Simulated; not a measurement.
in.yaml

```yaml
crystal:
  periodic: [false, false, false]
  atoms:
    - {symbol: C, position_ang: [0.000000, 0.000000, 0.000000]}
    - {symbol: F, position_ang: [0.000000, 0.000000, 1.471000]}
basis:
  gaussian: {orbitals: 6-31G}
total_charge: 1
magnetization: {spin_polarized: false, initial_magnetization: 2}
correlation: {method: ccsdt_q_b, electrons: valence}
scf: {lower_state_search: light}
output: {forces: true}
```

```sh
$ dft run in.yaml --threads 1 --pin off --events-out ev --progress --plain --max-ram 2393MiB
```

Output:

```
342 factors; integrals over basis functions are off by at most 3.8e-8 eV
mean field evaluation 1: about -3709.7086 eV, gradient 5.5e1 eV
mean field evaluation 2: about -3709.7187 eV, gradient 5.5e1 eV
mean field evaluation 4: about -3716.5973 eV, gradient 1.7e1 eV
mean field evaluation 8: about -3717.7067 eV, gradient 2.5e-1 eV
mean field evaluation 16: about -3678.9228 eV, gradient 1.2e2 eV
mean field evaluation 32: about -3716.7678 eV, gradient 4.9e0 eV
mean field evaluation 64: about -3716.6789 eV, gradient 2.1e-5 eV
mean field evaluation 96: about -3717.7072 eV, gradient 1.6e-6 eV
mean field evaluation 128: about -3716.8780 eV, gradient 1.2e0 eV
mean field evaluation 160: about -3716.6789 eV, gradient 2.4e-3 eV
...
mean field -3717.70716377 eV, -136.6232183163 hartree, gradient 1.6e-6 eV, S^2 2.000000; 8 other end points of the search recorded, 0 dependent functions left out
...
determinant -3717.70716377 eV, -136.6232183163 hartree, with singles and doubles -3722.73267623 eV, -136.8079024927 hartree
determinant -3716.88363242 eV, -136.5929540971 hartree, with singles and doubles -3720.83051492 eV, -136.7379993539 hartree
determinant -3716.67890306 eV, -136.5854304321 hartree, with singles and doubles -3720.63223113 eV, -136.7307125588 hartree
2 core orbitals not correlated: weight in the atoms' cores, before any rotation towards them, 1.000 or more for the frozen orbitals, at most 0.000 for the correlated occupied ones
reference -3717.70716377 eV, -136.6232183163 hartree; 6, 4 occupied and 10, 12 virtual orbitals, 342 factors
second order -4.60769893 eV of doubles, -0.05615032 eV of singles
...
cycle  16  -5.26785273 eV  change   -3.9e-5 eV  update   4.6e-5
cycle  17  -5.26789894 eV  change   -4.6e-5 eV  update   2.4e-5
cycle  18  -5.26791607 eV  change   -1.7e-5 eV  update   1.3e-5
cycle  19  -5.26792876 eV  change   -1.3e-5 eV  update   8.4e-6
cycle  20  -5.26792507 eV  change    3.7e-6 eV  update   5.3e-6
cycle  21  -5.26792720 eV  change   -2.1e-6 eV  update   3.2e-6
cycle  22  -5.26793292 eV  change   -5.7e-6 eV  update   2.2e-6
cycle  23  -5.26793516 eV  change   -2.2e-6 eV  update   1.3e-6
cycle  24  -5.26793721 eV  change   -2.1e-6 eV  update   8.9e-7
cycle  25  -5.26793804 eV  change   -8.3e-7 eV  update   5.9e-7
perturbative correction -0.01458428 eV, -0.0005359623 hartree
the calculation of the forces begins
Total energy: -3722.98968609 eV, -136.8173474309 hartree
Atom 0 at     0.000000     0.000000     0.000000 Å, force    -0.000000     0.000000     3.998430 eV/Å
Atom 1 at     0.000000     0.000000     1.471000 Å, force     0.000000    -0.000000    -3.998430 eV/Å
Dipole moment:    -0.000000     0.000000    -0.749325 e Å
```

Forces (eV/Å):
```
C    0.000  0.000  3.998
F    0.000  0.000 -3.998
```

The T1 diagnostic is 0.049.

Ran on 1 thread of Arm Neoverse V1, shared host: 12 s wall, 0.19 GiB peak host memory.
